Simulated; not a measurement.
bcc V, treated with HSE06 (PAW).

An unreconstructed slab of the (110) face, held at its r²SCAN geometry (under HSE06, forces of up to 0.34 eV/Å remain), has 6 atoms, two equal faces of 6.296 Å² each and an energy of -17463.0500 eV. A bulk cell of 2 atoms with the same orientation and in-plane k mesh has -5821.7218 eV. Energies are extrapolated to zero smearing.

Run with plane-wave cutoff 500 eV, 10×10×1 k mesh (along the axes of the cell as run), Fermi–Dirac smearing 0.1 eV, scalar-relativistic PAW data made under PBE.

Worked out: γ = (E_slab − N E_bulk per atom)/2A = [-17463.0500 − 6 × (-5821.7218/2)]/(2 × 6.296) = 0.1680 eV/Å². With 16.022 J/m² per eV/Å² this is 2.69 J/m², or 1.06 eV per surface cell and face.

Note: exact exchange on metals is sensitive to the k mesh and can open a false gap; the run warned that its exchange threshold was loose for the stress.

The program is a code for electronic structure.
